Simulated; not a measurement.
Relaxation of S4 (start arrangement: linear chain; pre-relaxed with B3LYP (VWN5)-D3(BJ)/def2-TZVP). Method: frozen-core MP2/def2-TZVP, restricted.

Input:
```yaml
crystal:
  periodic: [false, false, false]
  atoms:
    - { symbol: S, position_ang: [0.0, 0.0, -3.043238] }
    - { symbol: S, position_ang: [0.0, 0.0, -1.137893] }
    - { symbol: S, position_ang: [0.0, 0.0, 1.137893] }
    - { symbol: S, position_ang: [0.0, 0.0, 3.043238] }
basis:
  gaussian: { orbitals: def2-TZVP }
correlation:
  method: mp2
scf:
  omitted_lower_state_checks: [cluster_reference, increment]
magnetization:
  spin_polarized: false
relax:
  f_tol: 0.004
  max_steps: 150
  escape_saddle: false
```

Output:

```
[...]
mean field -43264.89078159 eV, -1589.9554102272 hartree, gradient 1.1e-9 eV, S^2 0.000000; 1 other end points of the search recorded, 0 dependent functions left out; unrestricted orbitals would lower it
20 core orbitals not correlated
reference -43264.89078159 eV, -1589.9554102272 hartree; 12, 12 occupied and 116, 116 virtual orbitals, 979 factors
densities: 0.55 GiB planned
second order -22.43496997 eV of doubles, -0.00000000 eV of singles
the calculation of the forces begins
relax step  70: F+E_penalty+E_count = -43287.32575156 eV  Δ(F+E_penalty+E_count) = +1.195e-3 eV  max|allowed force component| = 5.158e0 eV/Å  Δτ_max = 0.0001 Å  (206 SCF iters, rejected (line search))
these checks for a lower state are left out or cut short: starts, cluster_reference, orbital_swaps, neighbouring_geometries, increment
integrals: 0.14 GiB planned
979 factors; integrals over basis functions are off by at most 2.1e-4 eV
mean field: 0.63 GiB planned
mean field evaluation 2848: about -43264.8612 eV, gradient 1.2e0 eV
mean field -43264.89023850 eV, -1589.9553902690 hartree, gradient 1.0e-9 eV, S^2 0.000000; 1 other end points of the search recorded, 0 dependent functions left out; unrestricted orbitals would lower it
20 core orbitals not correlated
reference -43264.89023850 eV, -1589.9553902690 hartree; 12, 12 occupied and 116, 116 virtual orbitals, 979 factors
densities: 0.55 GiB planned
second order -22.43593984 eV of doubles, -0.00000000 eV of singles
the calculation of the forces begins
mean field evaluation 2880: about -43264.8902 eV, gradient 1.0e-9 eV
relax step  71: F+E_penalty+E_count = -43287.32617834 eV  Δ(F+E_penalty+E_count) = +7.684e-4 eV  max|allowed force component| = 5.157e0 eV/Å  Δτ_max = 0.0000 Å  (209 SCF iters, rejected (line search))
these checks for a lower state are left out or cut short: starts, cluster_reference, orbital_swaps, neighbouring_geometries, increment
integrals: 0.14 GiB planned
979 factors; integrals over basis functions are off by at most 2.1e-4 eV
mean field: 0.63 GiB planned
mean field evaluation 2912: about -43264.8900 eV, gradient 3.1e-10 eV
mean field -43264.88996691 eV, -1589.9553802883 hartree, gradient 2.2e-6 eV, S^2 0.000000; 1 other end points of the search recorded, 0 dependent functions left out; unrestricted orbitals would lower it
20 core orbitals not correlated
reference -43264.88996691 eV, -1589.9553802883 hartree; 12, 12 occupied and 116, 116 virtual orbitals, 979 factors
densities: 0.55 GiB planned
second order -22.43642617 eV of doubles, -0.00000000 eV of singles
the calculation of the forces begins
WARN: the forces may be off by about 2e-2 eV/Å, or by more, for example where a softer rotation was missed …
relax step  72: F+E_penalty+E_count = -43287.32639308 eV  Δ(F+E_penalty+E_count) = +5.537e-4 eV  max|allowed force component| = 5.167e0 eV/Å  Δτ_max = 0.0000 Å  (267 SCF iters, rejected (line search))
these checks for a lower state are left out or cut short: starts, cluster_reference, orbital_swaps, neighbouring_geometries, increment
integrals: 0.14 GiB planned
979 factors; integrals over basis functions are off by at most 2.1e-4 eV
mean field: 0.63 GiB planned
mean field evaluation 2944: about -43264.8898 eV, gradient 1.2e-2 eV
mean field -43264.88983110 eV, -1589.9553752975 hartree, gradient 2.0e-10 eV, S^2 0.000000; 1 other end points of the search recorded, 0 dependent functions left out; unrestricted orbitals would lower it
20 core orbitals not correlated
reference -43264.88983110 eV, -1589.9553752975 hartree; 12, 12 occupied and 116, 116 virtual orbitals, 979 factors
densities: 0.55 GiB planned
second order -22.43666726 eV of doubles, -0.00000000 eV of singles
the calculation of the forces begins
relax step  73: F+E_penalty+E_count = -43287.32649837 eV  Δ(F+E_penalty+E_count) = +4.484e-4 eV  max|allowed force component| = 5.155e0 eV/Å  Δτ_max = 0.0000 Å  (234 SCF iters, rejected (line search))
Unfinished report: …
this run last wrote the structure of step 51 to last_step.txt
Error: geometry relaxation stalled after 73 steps at max|allowed force component| = 5.40e0 eV/Å: a line search along the steepest descent rejected every trial down to a displacement of 9.8e-6 Å, where the energy changed by +4.48e-4 eV against the -1.08e-4 eV the forces predict — the energy disagrees with the forces at that scale, which further steps cannot mend; in a Gaussian basis set `accuracy: high`, else tighten `scf.convergence` (under a hybrid functional on plane waves `scf.exx.energy_threshold` too), narrow the smearing (`scf.occupations.width`), refine the k-mesh (`kpoints`) and, where the input allows it, the basis (`basis.ecutwfc`)
```

The run did not converge; its last values are not results. Cause: geometry relaxation stalled after 73 steps at max|allowed force component| = 5.40e0 eV/Å: a line search along the steepest descent rejected every trial down to a displacement of 9.8e-6 Å, where the energy changed by +4.48e-4 eV against the -1.08e-4 eV the ….
